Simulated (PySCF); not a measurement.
# One shape, several levels: [NO2]+ (SMILES O=[N+]=O)

Aim: a comparison of 6 runs (HF/STO-3G, HF/3-21G, B2PLYP/def2-TZVPPD, BHLYP/def2-TZVPPD, CAM-B3LYP/def2-TZVPPD, M06-2X/def2-TZVPPD) of [NO2]+. The job is set up through a Python script.

Program for the calculation: PySCF 2.14.0.

1 further run of the same task is left out (set aside as unsound or not needed).

### Step 1. The system as given

[NO2]+: 3 atoms, total charge +1, spin state singlet. SMILES: `O=[N+]=O`. The coordinates come from a PBE0-D4/def2-TZVP relaxation.

Bond lengths: O1–N2 1.110 Å, N2–O3 1.110 Å. Angles: O1–N2–O3 180.0°.

### Step 2. A single-point energy at HF/STO-3G (run 1)

start.xyz

```xyz
3

O     -0.572980     0.927020    -0.209580
N     -0.000010    -0.000010     0.000000
O      0.572990    -0.927010     0.209580
```

job.py

```python
# nitryl ion
from pyscf import gto, scf

mol = gto.M(
    atom='start.xyz',
    verbose=3,
    basis='sto-3g',
    max_memory=1860,
    charge=1,
)

mf = scf.RHF(mol)
mf.conv_tol = 1e-10
mf.kernel()
if not mf.converged:
    mf = mf.newton().run(mf.mo_coeff, mf.mo_occ)

e_tot = mf.e_tot
print(f'total energy: {e_tot:.8f} hartree')
```

On the command line:

```
OMP_NUM_THREADS=1 python job.py
```

Output:

```text
converged SCF energy = -200.923542118633
total energy: -200.92354212 hartree
```

Wall time 0.66 s (1 thread of Arm Neoverse V1, shared host); peak memory 0.099 GiB.

### Step 3. A single-point energy at HF/3-21G (run 2)

calc.py

```python
from pyscf import gto

molecule = gto.Mole()
molecule.atom = '''
O   -0.572980   0.927020  -0.209580
N   -0.000010  -0.000010   0.000000
O    0.572990  -0.927010   0.209580
'''
molecule.spin = 0
molecule.basis = '3-21g'
molecule.charge = 1
molecule.max_memory = 1860
molecule.verbose = 3
molecule.build()

mf = molecule.RHF()
mf.conv_tol = 1e-10
mf.kernel()
if not mf.converged:
    mf = mf.newton().run(mf.mo_coeff, mf.mo_occ)

e_final = mf.e_tot
print(f'total energy: {e_final:.8f} hartree')
```

On the command line:

```
OMP_NUM_THREADS=1 python calc.py
```

Output:

```text
converged SCF energy = -202.460047981116
total energy: -202.46004798 hartree
```

Wall time 0.8 s (1 thread of Arm Neoverse V1, shared host); peak memory 0.12 GiB.

Runs 3 to 5 aren't shown in full; the table further down has their settings and results.

### Step 4. The energy at M06-2X/def2-TZVPPD (run 6)

input.py

```python
from pyscf import gto, dft

mol = gto.Mole()
mol.atom = '''
O     -1.082775     1.751814    -0.396049
N     -0.000019    -0.000019     0.000000
O      1.082794    -1.751795     0.396049
'''
mol.basis = 'def2-tzvppd'
mol.charge = 1
mol.verbose = 3
mol.unit = 'bohr'
mol.max_memory = 1860
mol.spin = 0
mol.build()

ks = dft.RKS(mol)
ks.xc = 'm06-2x'
ks.grids.level = 5
ks.conv_tol = 1e-10
ks.kernel()
if not ks.converged:
    ks = ks.newton().run(ks.mo_coeff, ks.mo_occ)

e_tot = ks.e_tot
print('E(%s) = %.9f' % ('M06-2X', e_tot))
```

On the command line:

```
OMP_NUM_THREADS=1 python input.py
```

Output:

```text
converged SCF energy = -204.723258293523
E(M06-2X) = -204.723258294
```

It took 28 s on 1 thread of Arm Neoverse V1, shared host; peak memory 0.65 GiB.

### Step 5. Overview of the runs

```tsv
run	level	frozen core orbitals	integration grid	energy (Eh)	HOMO energy (eV)	LUMO energy (eV)	HOMO–LUMO gap (eV)	wall time
1	HF/STO-3G	–	–	-200.923542	-23.77	-5.98	17.79	0.66 s
2	HF/3-21G	–	–	-202.460048	-25.17	-7.23	17.94	0.8 s
3	B2PLYP/def2-TZVPPD	3	5	-204.694693	-22.63	-9.10	13.53	13 s
4	BHLYP/def2-TZVPPD	–	5	-204.687527	-22.70	-9.52	13.18	13 s
5	CAM-B3LYP/def2-TZVPPD	–	5	-204.737780	-22.58	-9.54	13.03	22 s
6	M06-2X/def2-TZVPPD	–	5	-204.723258	-22.67	-9.43	13.25	28 s
```

### Step 6. Outcome

```
            quantity          value
 run 6: total energy  -204.72326 Eh
  run 6: HOMO energy      -22.67 eV
  run 6: LUMO energy       -9.43 eV
run 6: HOMO–LUMO gap       13.25 eV
```

**Reading.** The HOMO–LUMO gap runs from 13.03 eV (CAM-B3LYP/def2-TZVPPD) to 17.94 eV (HF/3-21G). The two ends differ in method and basis. Totals of different functionals can't be ranked against each other. In run 1 the basis is minimal, so the values are rough. All runs together took 77 s, the longest 28 s.
